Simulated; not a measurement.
Job for the program: U-CCSD(T)/cc-pV(D+d)Z on Cl2, a point of a bond scan (R = 2.013 Å). Files ending in .json are basis or fitting sets from the Basis Set Exchange.

Input:
```yaml
crystal:
  periodic: [false, false, false]
  atoms:
    - {symbol: Cl, position_ang: [-0.00000000, -0.00000000, -1.00673096]}
    - {symbol: Cl, position_ang: [0.00000000, 0.00000000, 1.00673096]}
basis:
  gaussian:
    orbitals: cc-pV_D+d_Z.json
correlation: {method: ccsd_t, electrons: outside_noble_gas}
scf: {omitted_lower_state_checks: [cluster_reference]}
magnetization: {spin_polarized: true, initial_magnetization: 0}
```

**Question.** Predict the final total energy.

**Answer.** -919.2773 hartree (reference determinant -918.9645, T1 diagnostic 0.007).
